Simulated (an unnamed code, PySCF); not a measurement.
Gas-phase enthalpy of formation at 298 K, by the atomisation route, of CC(C)=O (SMILES; C3H6O, propan-2-one). Structures are relaxed separately at B3LYP-D3(BJ)/def2-TZVP in the unnamed code. Cores are frozen in the correlated levels unless marked. Open shells are spin-unrestricted. Spin-orbit coupling is left out. No relativistic terms. Basis-set limits of correlation are two-point, X^-3; Hartree-Fock from the larger set. The bracket is a focal-point correction in the basis named. Thermal terms are rigid-rotor harmonic-oscillator values from B3LYP-D3(BJ) frequencies (PySCF) at 298.15 K and 1 atm. 1 Eh = 627.5095 kcal/mol.

```
species  count  E, RI-MP2/CBS(cc-pVTZ,cc-pVQZ)+[CCSD(T)-MP2]/cc-pVTZ (unnamed code) (Eh)  E, PBE/def2-TZVPD (unnamed code) (Eh)  measured ΔHf at 0 K (kcal/mol)  H(298) - H(0) of the element (kcal/mol)
-------  -----  ------------------------------------------------------------------  -------------------------------  ------------------------------  ---------------------------------------
CC(C)=O      1                                                          -192.93672                       -192.98875                               -                                        -
C atom       3                                                           -37.79136                        -37.79605                          169.98                                     0.25
H atom       6                                                            -0.49995                         -0.49962                           51.63                                     1.01
O atom       1                                                           -75.00444                        -75.01069                           58.99                                     1.04
```

Molecule: zero-point energy 52.26, H(298) - H(0) 4.00 kcal/mol. The route leaves out scalar relativity and anharmonic zero-point terms, the atoms' spin-orbit terms, and in the frozen-core level the core correlation. Atomic data: G2/97 table in ASE.

Question: Work out De, D0 and ΔHf at 0 and 298 K at both levels, and their errors against the measured value.

Answer: 
The atoms' values sum to 878.71 (0 K) and 7.85 (thermal), in kcal/mol.
- RI-MP2/CBS(cc-pVTZ,cc-pVQZ)+[CCSD(T)-MP2]/cc-pVTZ: De = 977.97; D0 = 977.97 - 52.26 = 925.71; ΔHf(0 K) = 878.71 - 925.71 = -47.00; ΔHf(298 K) = -47.00 + 4.00 - 7.85 = -50.85; error +0.8.
- PBE/def2-TZVPD: De = 999.11; D0 = 999.11 - 52.26 = 946.85; ΔHf(0 K) = 878.71 - 946.85 = -68.14; ΔHf(298 K) = -68.14 + 4.00 - 7.85 = -71.99; error -20.4.
Measured: -51.6 kcal/mol (Active Thermochemical Tables 1.112 (ions: stationary electron), as tabulated in the package chemicals).
